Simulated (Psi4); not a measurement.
The standard entropy of CO2 (carbon dioxide) from a frequency calculation

A linear singlet with charge 0, relaxed at PBE-D3(BJ)/def2-SVP (density fitting) (Psi4 1.11):

```xyz
3

O     0.0000    0.0000   -1.1742
C     0.0000    0.0000    0.0000
O     0.0000    0.0000    1.1742
```

Harmonic wavenumbers in cm⁻¹: 624, 624, 1340, 2422.

Masses in u: O 15.999, C 12.011. Take T = 298.15 K, p = 1 bar, R = 8.3145 J/(mol K), kT/hc = 207.22 cm⁻¹, rigid rotor and harmonic oscillator.

Task: Compute the standard molar entropy.

Result: 
1. Translation (Sackur–Tetrode): S = R[3/2 ln M + 5/2 ln T − 1.1517] with M = 44.009 gives 156.1 J/(mol K).
2. Rotation: the moment of inertia is 44.117 u Å², so B = 16.8576/I = 0.3821 cm⁻¹; σ = 2; q = kT/(σhcB) = 271.2; S = R(ln q + 1) = 54.9.
3. Vibration: with u = ν̃/207.22, each mode gives R[u/(eᵘ − 1) − ln(1 − e⁻ᵘ)]; the sum is 3.5, most from 624 cm⁻¹ (1.7), 624 cm⁻¹ (1.7), 1340 cm⁻¹ (0.1).
4. Spin: R ln 1 = 0.0.
5. Sum: 156.1 + 54.9 + 3.5 + 0.0 = 214.5 J/(mol K).

The tabulated value is 213.8 J/(mol K) (CRC Handbook of Chemistry and Physics): the model is off by +0.7.

Timing: the Psi4 run behind this (3 atoms in its input) took 11 s of wall time on one thread of AMD EPYC 9R45 (Zen 5). The command was `psi4 -i calc.inp -o calc.out -n 1`. The host was shared with other jobs.
